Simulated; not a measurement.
# Ligand exchange through a proton shuttle

Start structure (SiNH9O, closed shell), relaxed at PBE0-D4/def2-TZVP:

```
12
angstrom
Si -1.6351 -0.5104 -0.4211
H -0.7841 0.3790 -1.2578
H -0.8585 -1.6467 0.1284
H -2.3780 0.2452 0.6112
H -2.6445 -1.0914 -1.3591
H 1.2855 0.4728 0.9252
N 0.3870 0.5982 1.3826
H 1.2155 0.1776 -1.3085
O 2.1466 0.2258 -1.0663
H 0.2942 1.5811 1.6082
H 0.4094 0.0906 2.2584
H 2.5619 -0.5218 -1.5012
```

The step: SiH₄ + H₂O + NH₃ → SiNH₅ ([NH2][SiH3]) + H₂O + H₂; bonds formed: Si1–N7, H2–H8, H6–O9; bonds broken: Si1–H2, H6–N7, H8–O9. Basis: def2-TZVPP and def2-QZVPP; cores frozen in the correlated methods. Extrapolation: Hartree–Fock as exp(−7.88 √X), correlation as X^−2.97. Energies below are by CCSD(T) at an estimated basis limit (MP2 extrapolated from triple and quadruple zeta, plus CCSD(T) − MP2 in triple zeta).

Question: What are the electronic barrier and the energy of the step, from the start structure to the end structure? (An estimate is asked for; the value comes from the calculation.)

Answer: Computed: Barrier 172.9 kJ/mol; step energy -21.2 kJ/mol (downhill); reverse barrier, their difference, 194.1 kJ/mol. Barrier and step energy count from the start structure, the reverse barrier from the end structure.

The saddle point: One imaginary mode of 1410i cm⁻¹.
| pair | start (Å) | saddle (Å) | end (Å) |
| --- | --- | --- | --- |
| Si1–N7 | 2.93 | 1.86 | 1.74 |
| H2–H8 | 2.01 | 1.01 | 0.75 |
| H6–O9 | 2.18 | 1.29 | 0.97 |
| Si1–H2 | 1.49 | 1.89 | 4.18 |
| H6–N7 | 1.02 | 1.21 | 1.99 |
| H8–O9 | 0.96 | 1.23 | 2.55 |

Zero-point energy (harmonic, PBE0-D4): ZPE is 242.6 kJ/mol at the start and 235.9 kJ/mol at the saddle, so the barrier goes from 172.9 to 166.1 kJ/mol.

No T1 diagnostic of these runs exceeds 0.012.

Labels in which every atom is bracketed show which atoms are joined, not bond orders.

For scale, one of the runs: CCSD(T)/def2-TZVPP, 230 basis functions, launched by `dft run in.yaml --threads 4 --pin off --events-out ev --progress --plain --max-ram 9574MiB`. Time: 110 s of wall clock on 4 CPU threads of an Intel Xeon; the host was shared. Peak host memory: 3.9 GiB.
